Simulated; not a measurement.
A made-up structure of C2H2OS, closed shell:

C1  (1.665, -0.099, -0.363)
C2  (0.581, -0.352, 0.103)
S3  (-0.871, -0.751, 0.824)
O4  (-1.979, 0.095, -0.063)
H5  (2.618, 0.114, -0.788)
H6  (1.287, -0.193, 0.622)
(Å)

It is relaxed with PBE-D4/def2-SVP and then PBE0-D4/def2-TZVP. Atoms count as bonded within 1.22 times the sum of their covalent radii (H–H: 0.88 Å). The end point is not checked to be a true minimum.

(1) Does its bonding change? (A judgement: the text doesn't fix the answer.)

Answers

(1) By the calculation: Yes. Formed: none; broken: C2–H6.

Where it ends: The first stage lowers the energy by 5.99 eV in 21 steps. It ends as C₂H₂OS ([CH2][C][S][O]):
```
6
angstrom
C 1.6612 -0.0157 0.0046
C 0.4179 -0.3791 0.1231
S -1.0288 -0.9836 0.3301
O -2.1503 -0.1011 -0.0245
H 2.2145 -0.1839 -0.9165
H 2.1866 0.4778 0.8189
```

Labels in which every atom is bracketed show which atoms are joined, not bond orders.

For scale, one of the runs: PBE0-D4/def2-TZVP relaxation, 142 basis functions, launched by `dft run in.yaml --threads 2 --pin off --events-out ev --progress --plain --max-ram 4352MiB`. The run took about 25 s on 2 CPU threads of an AMD EPYC 7R13 (shared host).
